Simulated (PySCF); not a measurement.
# CPO− (SMILES [O-]C#P): levels of theory compared

We compute a comparison of 3 runs (CCSDT/STO-3G, CISD/STO-3G, CCSD(T)/STO-3G) of CPO−. The job is set up through a Python script.

The results are computed with PySCF 2.14.0.

7 further runs of the same task are left out: 7 set aside as unsound or not needed.

### 1 The structure to begin with

CPO−: 3 atoms, total charge -1, spin state singlet. As SMILES, `[O-]C#P`. The O1–C2 distance was set to 1.787 Å, away from the relaxed value.

Bond lengths: C2–P3 1.580 Å. A long bond or contact: O1–C2 1.787 Å.

### 2 The energy at CCSDT/STO-3G (run 1)

File input.py:

```python
from pyscf import gto, scf, cc

mol = gto.Mole()
mol.atom = [
    ('O', (1.127579, 1.346159, 0.767837)),
    ('C', (0.076510, 0.090600, 0.052160)),
    ('P', (-0.853750, -1.018250, -0.581450)),
]
mol.verbose = 4
mol.charge = -1
mol.max_memory = 1860
mol.basis = 'sto-3g'
mol.build()

mf = scf.RHF(mol)
mf.conv_tol = 1e-10
mf.kernel()
if not mf.converged:
    mf = mf.newton().run(mf.mo_coeff, mf.mo_occ)

mycc = cc.CCSDT(mf, frozen=7)
mycc.kernel()
e_final = mycc.e_tot
print(f'total energy: {e_final:.8f} hartree')
```

The run is started by

```sh
OMP_NUM_THREADS=1 python input.py
```

What it wrote:

```text
PySCF version 2.14.0

[... 61 lines left out ...]
converged SCF energy = -447.775396031465
[... 16 lines left out ...]
WARN: A large `blksize` is being used, which may cause large memory consumption
[... 13 lines left out ...]
Init t2, MP2 energy = -447.963760093665  E_corr(MP2) -0.188364062200
[... 23 lines left out ...]
RCCSDT converged
[... 3 lines left out ...]
total energy: -447.98701618 hartree
```

Run time: 1.3 s. Hardware: 1 thread of Intel Xeon Platinum 8375C at 2.90GHz (Ice Lake), shared host; peak memory 0.11 GiB.

### 3 The energy at CISD/STO-3G (run 2)

File calc.py:

```python
from pyscf import gto, ci

system = gto.M(
    atom=[
    ('O', (1.127579, 1.346159, 0.767837)),
    ('C', (0.076510, 0.090600, 0.052160)),
    ('P', (-0.853750, -1.018250, -0.581450)),
],
    verbose=3,
    charge=-1,
    max_memory=1860,
    basis='sto-3g',
)

myscf = system.RHF()
myscf.conv_tol = 1e-10
myscf.kernel()
if not myscf.converged:
    myscf = myscf.newton().run(myscf.mo_coeff, myscf.mo_occ)

cisd = ci.CISD(myscf, frozen=7)
cisd.kernel()
e_final = cisd.e_tot
print('E(%s) = %.9f' % ('CISD', e_final))
```

The run is started by

```sh
OMP_NUM_THREADS=1 python calc.py
```

What it wrote:

```text
converged SCF energy = -447.775396031465
E(RCISD) = -447.9554091314734  E_corr = -0.1800131000084917
E(CISD) = -447.955409131
```

It took 0.77 s on 1 thread of Intel Xeon Platinum 8375C at 2.90GHz (Ice Lake), shared host; peak memory 0.12 GiB.

### 4 A single-point energy at CCSD(T)/STO-3G (run 3)

File start.xyz:

```xyz
3

O      1.127579     1.346159     0.767837
C      0.076510     0.090600     0.052160
P     -0.853750    -1.018250    -0.581450
```

File calc.py:

```python
from pyscf import gto, scf, cc

molecule = gto.M(
    atom='start.xyz',
    basis='sto-3g',
    spin=0,
    charge=-1,
    verbose=3,
    max_memory=1860,
)

myscf = scf.RHF(molecule)
myscf.conv_tol = 1e-10
myscf.kernel()
if not myscf.converged:
    myscf = myscf.newton().run(myscf.mo_coeff, myscf.mo_occ)

mycc = cc.CCSD(myscf, frozen=7)
mycc.kernel()
e_t = mycc.ccsd_t()
e_final = mycc.e_tot + e_t
print('E(%s) = %.9f' % ('CCSD(T)', e_final))
```

The run is started by

```sh
OMP_NUM_THREADS=1 python calc.py
```

What it wrote:

```text
converged SCF energy = -447.775396031465
E(CCSD) = -447.9770865870806  E_corr = -0.2016905556156669
CCSD(T) correction = -0.00776205260063076
E(CCSD(T)) = -447.984848640
```

Run time: 0.81 s. Hardware: 1 thread of Intel Xeon Platinum 8375C at 2.90GHz (Ice Lake), shared host; peak memory 0.1 GiB.

### 5 Overview of the runs

```csv
run,level,energy (Eh),HOMO energy (eV),LUMO energy (eV),HOMO–LUMO gap (eV),wall time
1,CCSDT/STO-3G,-447.987016,1.82,16.11,14.29,1.3 s
2,CISD/STO-3G,-447.955409,1.82,16.11,14.29,0.77 s
3,CCSD(T)/STO-3G,-447.984849,1.82,16.11,14.29,0.81 s
```

### 6 What came out

```
                                                    quantity          value
                                         run 3: total energy  -447.98485 Eh
                  run 3: HOMO energy (Hartree–Fock orbitals)        1.82 eV
                  run 3: LUMO energy (Hartree–Fock orbitals)       16.11 eV
run 3: HOMO–LUMO gap (to an unbound level, set by the basis)       14.29 eV
          run 3: correlation energy (7 core orbitals frozen)     -209.5 mEh
                                       run 3: (T) correction      -7.76 mEh
                                        run 3: T1 diagnostic          0.042
```

In runs 1, 2, 3 the HOMO lies above zero, so the outermost electron may be held by the basis alone. In run 3 the T1 diagnostic is large, so a single reference may not serve. In runs 1, 2, 3 the basis is minimal, so the values are rough. All runs together took 2.9 s, the longest 1.3 s.
